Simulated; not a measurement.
Cost and result for the atomization energy of C3H7FN2 (`CC(=N)C(N)F`) (13 atoms, 12 bonds).

```xyz
13

C     1.652    0.752   -0.255
C     0.376    0.363    0.416
N     0.214    0.539    1.657
C    -0.715   -0.199   -0.486
N    -1.671   -0.939    0.228
F    -0.090   -0.955   -1.497
H     2.149   -0.126   -0.673
H     2.305    1.240    0.465
H     1.457    1.427   -1.094
H    -0.723    0.230    1.926
H    -1.213    0.625   -1.010
H    -2.468   -1.194   -0.336
H    -1.272   -1.764    0.658
```

Charge 0, multiplicity 1. Geometry: relaxed with PBE0-D4/def2-TZVP. It is one conformer, not always the lowest. Program: an electronic-structure code. All runs use 4 threads of an Arm Neoverse V1 on a shared host. Times are those of one run each, without the atoms' runs, and a repeat can differ threefold. Electronic energies, without spin–orbit coupling; frozen cores. CCSD(T)/CBS adds CCSD(T) − MP2 in def2-TZVPP to the MP2 limit, and its time is that of the two runs behind it. T1 = 0.012. B3LYP takes the VWN-RPA correlation (the form of Gaussian; ORCA's B3LYP/G).

CCSD(T)/CBS is a level of theory with its own doubt, some kJ/mol a heavy atom from the limit and from the frozen cores, so smaller differences don't rank the functionals.

```
                             level  functions  wall time
   PBE-D4/def2-TZVPP (with forces)        284      3.2 s
                PBE0-D4/def2-TZVPP        284      3.5 s
r2SCAN-D4/def2-TZVPP (with forces)        284        6 s
 B3LYP-D4/def2-TZVPP (with forces)        284        6 s
                 B2PLYP/def2-TZVPP        284      7.5 s
                ωB97X-V/def2-TZVPP        284        9 s
  ωB97M-V/def2-TZVPP (with forces)        284       14 s
                    MP2/def2-QZVPP        552       35 s
                CCSD(T)/def2-TZVPP        284    6.7 min
                 CCSD(T)/CBS(def2)          –    7.3 min
```

Question: What atomization energy does each give, and how far from CCSD(T)/CBS? (Best estimate.)

Answer: the program gave:
| level | atomization (kJ/mol) | difference from CCSD(T)/CBS | per bond |
| --- | --- | --- | --- |
| PBE-D4/def2-TZVPP (with forces) | 5289.5 | 183.2 | 15.3 |
| PBE0-D4/def2-TZVPP | 5152.1 | 45.8 | 3.8 |
| r2SCAN-D4/def2-TZVPP (with forces) | 5112.5 | 6.2 | 0.5 |
| B3LYP-D4/def2-TZVPP (with forces) | 5133.0 | 26.7 | 2.2 |
| B2PLYP/def2-TZVPP | 5069.3 | -37.0 | -3.1 |
| ωB97X-V/def2-TZVPP | 5135.0 | 28.7 | 2.4 |
| ωB97M-V/def2-TZVPP (with forces) | 5140.7 | 34.4 | 2.9 |
| MP2/def2-QZVPP | 5142.5 | 36.2 | 3.0 |
| CCSD(T)/def2-TZVPP | 4961.7 | -144.6 | -12.0 |
| CCSD(T)/CBS(def2) | 5106.3 | 0.0 | 0.0 |

The D4 term adds +37.9 kJ/mol with B3LYP and +19.9 kJ/mol with PBE0; it sums over pairs of atoms, weighted by their polarisabilities, and B3LYP, whose exchange is more repulsive, gets the larger term. From PBE to PBE0 (25 % exact exchange), in def2-TZVPP and without D4, the atomization energy moves by −133.5 kJ/mol: exact exchange takes away binding that semilocal exchange gives to molecules. In def2-TZVPP, CCSD(T) changes the Hartree–Fock value by +1424.2 kJ/mol (the triples alone add +90.2 kJ/mol) and MP2 changes it by +1519.7 kJ/mol; breaking electron pairs costs correlation energy, which Hartree–Fock lacks.
